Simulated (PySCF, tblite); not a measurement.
Compound: 4-chloro-3-methyl-1-butene, C5H9Cl.
Z-matrix (Å and degrees, GFN2-xTB geometry), rows numbered from 1:
```
C 
C   1  1.3190
C   2  1.5019  1  124.46
C   3  1.5293  2  110.24  1   119.89
C   3  1.5279  2  108.37  1  -118.37
Cl  5  1.7835  3  111.36  2   173.80
H   1  1.0777  2  121.75  3     0.36
H   1  1.0766  2  122.01  3  -179.36
H   2  1.0823  1  120.50  3   179.39
H   3  1.0943  2  109.29  1    -0.14
H   4  1.0882  3  110.47  2    59.15
H   4  1.0871  3  110.29  2   179.23
H   4  1.0872  3  110.07  2   -60.75
H   5  1.0903  3  111.11  2   -67.27
H   5  1.0904  3  110.93  2    55.18
```

Theory: CAM-B3LYP/def2-SVPD in PySCF (dipole) on a GFN2-xTB geometry, gas phase.

Take the most abundant isotopes and a rigid rotor. The values belong to one conformer with, in the numbering `[CH2:1]=[CH:2][C@@H:3]([CH3:4])[CH2:5][Cl:6]`, C1–C2–C3–C4 120°, C2–C3–C5–Cl6 174°.

Q: Give the principal moments of inertia and the rotational constants in cm⁻¹.

A: Ia = 86.15, Ib = 355.12, Ic = 405.55 u·Å²; 505379 MHz·u·Å²/I gives 5866, 1423 and 1246 MHz, that is A = 0.19568, B = 0.04747, C = 0.04157 cm⁻¹.

Q: What kind of rotor is it?

A: A near-prolate asymmetric top; Ray's κ = -0.923.

Q: What does the inertial defect say?

A: Not planar: Δ = Ic − Ia − Ib = -35.72 u·Å². For a rigid frame Δ = −2 Σ m c², so Σ m c² = 17.86 u·Å² lies off the ab plane: 9.94 from hydrogen and 7.92 from heavier atoms. The atom farthest from that plane is 1.60 Å away.

Q: Give the other two planar moments, Paa and Pbb, and the rms extents of the mass along the axes.

A: Paa = Σ m a² = (Ib + Ic − Ia)/2 = 337.26 and Pbb = Σ m b² = (Ia + Ic − Ib)/2 = 68.29 u·Å². With the mass M = 104.04 u, the rms extents √(P/M) along a, b and c are 1.80, 0.81, 0.41 Å.

Q: Give the coordinates in the principal-axis frame, origin at the centre of mass.

A: The sense of each axis is arbitrary; atoms in the order of the calculation.
```csv
atom,mass (u),a (Å),b (Å),c (Å)
C1,12.000,2.890,0.723,-0.364
C2,12.000,1.935,0.165,0.355
C3,12.000,0.594,-0.244,-0.184
C4,12.000,0.386,-1.747,0.004
C5,12.000,-0.483,0.555,0.548
Cl6,34.969,-2.097,0.262,-0.153
H7,1.008,2.761,0.931,-1.414
H8,1.008,3.841,0.992,0.061
H9,1.008,2.088,-0.038,1.407
H10,1.008,0.545,-0.004,-1.250
H11,1.008,0.445,-2.011,1.058
H12,1.008,-0.590,-2.042,-0.374
H13,1.008,1.151,-2.301,-0.535
H14,1.008,-0.539,0.269,1.598
H15,1.008,-0.297,1.626,0.465
```

Q: List the rotational levels J(Ka,Kc) to J = 3 (MHz).

A: Above 0(0,0):
J = 1: 1(0,1) 2669, 1(1,1) 7113, 1(1,0) 7290
J = 2: 2(0,2) 8003, 2(1,2) 12274, 2(1,1) 12805, 2(2,1) 26135, 2(2,0) 26140
J = 3: 3(0,3) 15990, 3(1,3) 20014, 3(1,2) 21075, 3(2,2) 34143, 3(2,1) 34169, 3(3,1) 56805, 3(3,0) 56806
The levels of one J sum to (2J + 1)J(J + 1)(A + B + C)/3.

Q: Which types of transition are allowed, and where do some lines up to J = 5 fall?

A: The dipole components are |μa| = 1.83 D, |μb| = 0.04 D, |μc| = 0.60 D. Intensities carry the squares of the components, which stand as 1.00 : 0.00 : 0.11 (a : b : c). Some lines, for components of 0.1 D or more:

```
type  branch         J(Ka,Kc)    MHz  lower level (cm⁻¹)
   a       Q  3(1,2) ← 3(1,3)   1062               0.668
   a       Q  4(1,3) ← 4(1,4)   1769               1.012
   c       Q  5(1,5) ← 5(0,5)   3349               1.330
   a       R  2(1,2) ← 1(1,1)   5162               0.237
   a       R  3(1,3) ← 2(1,2)   7739               0.409
   a       R  4(3,1) ← 3(3,0)  10688               1.895
   a       R  4(1,3) ← 3(1,2)  11020               0.703
   c       Q  5(2,4) ← 5(1,4)  12290               1.530
   c       Q  3(2,2) ← 3(1,2)  13068               0.703
   a       R  5(0,5) ← 4(0,4)  13244               0.888
   c       Q  2(2,1) ← 2(1,1)  13330               0.427
   c       R  4(1,3) ← 3(0,3)  16106               0.533
   c       R  3(2,1) ← 2(1,1)  21364               0.427
   c       Q  4(3,2) ← 4(2,2)  22599               1.497
   c       R  5(2,3) ← 4(1,3)  26235               1.071
   c       R  3(3,0) ← 2(2,0)  30665               0.872
   c       R  5(3,3) ← 4(2,3)  36040               1.495
   c       R  4(4,1) ← 3(3,1)  42401               1.895
   c       R  5(4,1) ← 4(3,1)  45071               2.251
   c       R  5(5,1) ← 4(4,1)  54134               3.309
```

Its GFN2-xTB frequencies are all real (lowest 60 cm⁻¹). These are rigid-rotor constants of the computed structure; measured ground-state constants (B0) also hold zero-point vibration. A rigid rotor knows nothing of internal rotation, which can split or shift real lines. Quadrupole hyperfine structure (35Cl) is left out.

Time: 44 s; peak memory 0.90 GiB. Hardware: an Arm Neoverse V1 with one thread, no GPU, shared host. This is the CAM-B3LYP/def2-SVPD job that gave the dipole, with the excitations it also computed.
